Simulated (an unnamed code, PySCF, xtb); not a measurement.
Pair of molecules: C2H4 (SMILES C=C) (first 6 atoms) with C2H2 (SMILES C#C); geometry from B3LYP-D3(BJ)/def2-TZVP.
(charge 0, multiplicity 1):
```csv
atom,x (Å),y (Å),z (Å)
C,-0.7172,-0.1881,-0.1177
C,0.6038,-0.0871,-0.1616
H,-1.3570,0.6850,-0.1639
H,-1.2126,-1.1480,-0.0357
H,1.2435,-0.9603,-0.1174
H,1.0992,0.8726,-0.2454
C,0.0642,0.1566,3.6156
C,0.1067,0.2554,4.8083
H,0.0266,0.0692,2.5545
H,0.1446,0.3427,5.8666
```

Counterpoise-corrected where a basis set is named; no monomer relaxation.

Run with the unnamed code (Gaussian basis) for Hartree–Fock, density functionals and correlated methods; PySCF for the dispersion terms; xtb for the GFN methods.

Q: Give the interaction energy at the level GFN2-xTB.

A: -1.3 kcal/mol

The unnamed code is a quantum-chemistry and plane-wave program.
